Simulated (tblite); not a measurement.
Compound: C₄H₇F.
Atom-mapped SMILES: `[F:1][CH2:2][CH:3]1[CH2:4][CH2:5]1` (hydrogens: H6, H7 on C2; H8 on C3; H9, H10 on C4; H11, H12 on C5)

Computed with GFN2-xTB (tblite), gas phase: nudged elastic band of 9 images (0 to 8), spring 0.2 eV/Å², climbing image at the end, force threshold 0.05 eV/Å. No saddle search or frequency run followed, so the top image need not be a first-order saddle, and its height can exceed the method's true barrier by a kcal/mol or more.

The band describes a rotation about C2–C3 (sp3 C–F carbon, three-membered-ring carbon), followed by the dihedral F1–C2–C3–C4, from the optimised start (-156°) to a second optimised geometry at -36°.

Q: How does the energy change from image to image?

A: 
```json
{"image": "0", "dihedral (°)": "-156", "E (kcal/mol)": "0.00", "C2–C3 (Å)": "1.504", "F1···C4 (Å)": "3.72", "largest true force (eV/Å)": "0.01"}
{"image": "1", "dihedral (°)": "-143", "E (kcal/mol)": "0.17", "C2–C3 (Å)": "1.504", "F1···C4 (Å)": "3.67", "largest true force (eV/Å)": "0.05"}
{"image": "2", "dihedral (°)": "-128", "E (kcal/mol)": "0.68", "C2–C3 (Å)": "1.506", "F1···C4 (Å)": "3.60", "largest true force (eV/Å)": "0.05"}
{"image": "3", "dihedral (°)": "-113", "E (kcal/mol)": "1.32", "C2–C3 (Å)": "1.510", "F1···C4 (Å)": "3.50", "largest true force (eV/Å)": "0.05"}
{"image": "4", "dihedral (°)": "-98", "E (kcal/mol)": "1.82", "C2–C3 (Å)": "1.513", "F1···C4 (Å)": "3.38", "largest true force (eV/Å)": "0.04"}
{"image": "5", "dihedral (°)": "-83", "E (kcal/mol)": "1.96", "C2–C3 (Å)": "1.515", "F1···C4 (Å)": "3.25", "largest true force (eV/Å)": "0.04"}
{"image": "6", "dihedral (°)": "-68", "E (kcal/mol)": "1.67", "C2–C3 (Å)": "1.514", "F1···C4 (Å)": "3.11", "largest true force (eV/Å)": "0.04"}
{"image": "7", "dihedral (°)": "-53", "E (kcal/mol)": "1.18", "C2–C3 (Å)": "1.513", "F1···C4 (Å)": "2.98", "largest true force (eV/Å)": "0.04"}
{"image": "8", "dihedral (°)": "-36", "E (kcal/mol)": "0.86", "C2–C3 (Å)": "1.511", "F1···C4 (Å)": "2.88", "largest true force (eV/Å)": "0.01"}
```

Barriers of this band. The top is image 5 at -83°: 1.96 kcal/mol forward and 1.10 kcal/mol back; the end lies 0.86 kcal/mol above the start. The central bond is 0.011 Å longer at the top than at the start.

Q: What rate follows at 250 K for crossing this barrier forward?

A: Taking the electronic barrier for the free energy of activation (no zero-point or entropy terms, transmission 1), rate = (kT/h)·exp(−ΔE/kT) ≈ 1 × 10^11 s⁻¹, whose inverse is 1 × 10^-11 s. An error of 1 kcal/mol in the barrier changes this by a factor of 7, and the method and the loose band can each miss by that much or more. The barrier is only 3.9 kT, where transition-state theory is rough.

Q: How would the two end points share their population at 250 K, from these energies alone?

A: exp(−ΔE/kT) with ΔE = 0.037 eV gives 0.18 for the higher one (end) against 1 for the lower, without vibrational, rotational or degeneracy terms. GFN2-xTB can put conformers this close in the wrong order.

What follows is the cost of the whole band run. Hardware: an Arm Neoverse V2 with one thread, shared host with 96 logical CPUs at a one-minute load of 68. Cost: 1.0 s, 0.18 GiB resident at most.
